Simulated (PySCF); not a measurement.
## Frontier levels across methods

Acetyl cyanide, C₃H₃NO.
Cartesian coordinates in Å at the PBE0-D3(BJ)/def2-SVP level; atoms count from 1:
```xyz
8
C3H3NO angstrom
C     -0.9464    0.0713    0.1410
C      0.4789    0.4864   -0.0470
O      0.8834    1.6172   -0.0293
C      1.4320   -0.6283   -0.2697
N      2.1801   -1.4945   -0.4444
H     -1.0304   -0.5825    1.0240
H     -1.2857   -0.5176   -0.7259
H     -1.5735    0.9623    0.2677
```

Basis pcSseg-2 throughout (PySCF), one geometry. Geometry: PBE0-D3(BJ)/def2-SVP; no solvent, vibrations or thermal averaging.

**Question.** How do the orbital energies, the gap and the dipole change with the method?

**Answer.** 
```json
{"method": "BLYP", "kind": "GGA", "HOMO (eV)": "-7.05", "LUMO (eV)": "-3.49", "gap (eV)": "3.56", "μ (D)": "3.51", "SCF cycles": "16"}
{"method": "OPBE", "kind": "GGA", "HOMO (eV)": "-7.08", "LUMO (eV)": "-3.54", "gap (eV)": "3.54", "μ (D)": "3.48", "SCF cycles": "16"}
{"method": "PBE", "kind": "GGA", "HOMO (eV)": "-7.13", "LUMO (eV)": "-3.62", "gap (eV)": "3.51", "μ (D)": "3.51", "SCF cycles": "16"}
{"method": "B97-D", "kind": "GGA", "HOMO (eV)": "-7.16", "LUMO (eV)": "-3.54", "gap (eV)": "3.62", "μ (D)": "3.51", "SCF cycles": "16"}
{"method": "BP86", "kind": "GGA", "HOMO (eV)": "-7.23", "LUMO (eV)": "-3.70", "gap (eV)": "3.53", "μ (D)": "3.52", "SCF cycles": "16"}
{"method": "LDA", "kind": "LDA", "HOMO (eV)": "-7.30", "LUMO (eV)": "-3.88", "gap (eV)": "3.42", "μ (D)": "3.61", "SCF cycles": "15"}
{"method": "KT2", "kind": "GGA", "HOMO (eV)": "-7.31", "LUMO (eV)": "-3.55", "gap (eV)": "3.77", "μ (D)": "3.50", "SCF cycles": "16"}
{"method": "KT3", "kind": "GGA", "HOMO (eV)": "-7.32", "LUMO (eV)": "-3.56", "gap (eV)": "3.76", "μ (D)": "3.47", "SCF cycles": "16"}
{"method": "B3LYP", "kind": "global hybrid", "HOMO (eV)": "-8.59", "LUMO (eV)": "-2.83", "gap (eV)": "5.77", "μ (D)": "3.60", "SCF cycles": "15"}
{"method": "PBE0", "kind": "global hybrid", "HOMO (eV)": "-8.85", "LUMO (eV)": "-2.58", "gap (eV)": "6.27", "μ (D)": "3.61", "SCF cycles": "14"}
{"method": "mPW1PW91", "kind": "global hybrid", "HOMO (eV)": "-8.88", "LUMO (eV)": "-2.59", "gap (eV)": "6.29", "μ (D)": "3.61", "SCF cycles": "14"}
{"method": "HF", "kind": "Hartree–Fock", "HOMO (eV)": "-13.21", "LUMO (eV)": "1.59", "gap (eV)": "14.80", "μ (D)": "3.86", "SCF cycles": "13"}
```

The HOMO spans 6.15 eV, from BLYP down to HF, and the gap runs from 3.42 eV (LDA) to 14.80 eV (HF). Over the methods BLYP (0 %), OPBE (0 %), PBE (0 %), B97-D (0 %), BP86 (0 %), LDA (0 %), KT2 (0 %), KT3 (0 %), B3LYP (20 %), PBE0 (25 %), mPW1PW91 (25 %), HF (100 %), a straight line through the gap against the share of exact exchange rises by 1.12 eV for each 10 % (correlation coefficient 0.999). The dipole ranges from 3.47 D (KT3) to 3.86 D (HF). This basis has no diffuse functions.

The vertical ΔSCF ionisation energy at CAM-B3LYP/def2-SVPD is 11.35 eV; −ε(HOMO) comes closest to it with HF (13.21 eV).

Cost: 13 timed runs behind this (inputs of 8 atoms) took 9.7 to 47 s of wall time each (median 23 s), on one thread of Arm Neoverse N1 or Arm Neoverse V1. Among them: HF/pcSseg-2 NMR shielding, 9.7 s; B3LYP/pcSseg-2 NMR shielding, 14 s; PBE/pcSseg-2 NMR shielding, 23 s; KT2/pcSseg-2 NMR shielding, 23 s; BP86/pcSseg-2 NMR shielding, 23 s; TDDFT CAM-B3LYP/def2-SVPD, 47 s. The times give a sense of scale, and aren't a controlled comparison. The hosts were shared with other jobs.
